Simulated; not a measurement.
in.yaml

```yaml
crystal:
  periodic: [false, false, false]
  atoms:
    - {symbol: Si, position_ang: [0.000000, -0.089200, 0.000000]}
    - {symbol: H, position_ang: [0.000000, 1.242754, -2.247381]}
    - {symbol: H, position_ang: [0.000000, 1.242751, 2.247382]}
basis:
  gaussian: {orbitals: def2-TZVP}
magnetization: {spin_polarized: true, initial_magnetization: 2}
correlation: {method: bccd_t, electrons: valence, diis_vectors: 2}
accuracy: high
```

```sh
$ dft run in.yaml --threads 1 --pin off --events-out ev --progress --plain --max-ram 2393MiB
```

Log:

```
683 factors; integrals over basis functions are off by at most 3.9e-9 eV
mean field evaluation 1: about -7885.3733 eV, gradient 6.3e0 eV
mean field evaluation 2: about -7885.3751 eV, gradient 6.3e0 eV
mean field evaluation 4: about -7886.5977 eV, gradient 3.0e0 eV
mean field evaluation 8: about -7887.3797 eV, gradient 1.8e-1 eV
mean field evaluation 16: about -7887.3799 eV, gradient 1.4e-8 eV
mean field evaluation 32: about -7887.4651 eV, gradient 1.7e-5 eV
mean field evaluation 64: about -7887.0542 eV, gradient 9.4e-4 eV
mean field evaluation 96: about -7886.6293 eV, gradient 5.7e-6 eV
mean field evaluation 128: about -7886.6606 eV, gradient 5.1e-1 eV
mean field evaluation 160: about -7887.1916 eV, gradient 3.1e0 eV
...
cycle  44  -2.58296753 eV  change   -8.3e-9 eV  update   7.6e-9
cycle  45  -2.58296754 eV  change   -7.8e-9 eV  update   4.3e-9
cycle  46  -2.58296755 eV  change   -4.4e-9 eV  update   2.4e-9
cycle  47  -2.58296755 eV  change   -1.5e-9 eV  update   1.4e-9
cycle  48  -2.58296755 eV  change  -2.2e-10 eV  update   1.1e-9
cycle  49  -2.58296755 eV  change  -8.9e-11 eV  update  8.3e-10
cycle  50  -2.58296755 eV  change   7.0e-11 eV  update  6.7e-10
cycle  51  -2.58296755 eV  change  -1.4e-10 eV  update  5.5e-10
cycle  52  -2.58296755 eV  change  -3.1e-10 eV  update  3.7e-10
cycle  53  -2.58296755 eV  change  -4.5e-10 eV  update  2.5e-10
perturbative correction -0.24234463 eV, -0.0089060007 hartree
WARN: the results are in doubt because among natural orbitals full CI differs from the method by -0.130 eV
Total energy: -7890.20518503 eV, -289.9596923765 hartree
In doubt: among natural orbitals full CI differs from the method by -0.130 eV
```

Ran on 1 thread of Arm Neoverse V2, shared host: 13 s wall, 0.2 GiB peak host memory.
